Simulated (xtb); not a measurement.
The xtb input:
```
$ xtb mol.xyz --gfn 1 --chrg 1 --uhf 4 --json

# file mol.xyz
11

C     -0.02333821    -0.27178422     1.23058526
N      0.03459018     0.54534707     0.00080941
C     -0.01095720    -0.26891545    -1.23138777
H      0.81917921    -0.96023702     1.25829085
H      0.01259112     0.36354745     2.11314052
H     -0.94632669    -0.84824181     1.24954279
H      0.89993071     1.10048027     0.00580798
H      0.83180433    -0.95731169    -1.25222260
H      0.03383921     0.36847078    -2.11205406
H     -0.93370156    -0.84531649    -1.26097066
H     -0.75367517     1.20537707    -0.00238562
```

The run forces four unpaired electrons (a quintet) on the dimethylammonium cation, whose ground state is a closed-shell singlet, so this is a highly excited state at a fixed geometry.

Task: What does this run give for the total energy, partial charges (Mulliken) in atom order?

Result: 
```json
{
 "total_energy": "-10.5274 Eh",
 "partial_charges_in_atom_order": "C1 0.21, N2 -0.06, C3 0.21, H4 0.04, H5 0.08, H6 0.04, H7 0.16, H8 0.04, H9 0.08, H10 0.04, H11 0.16"
}
```
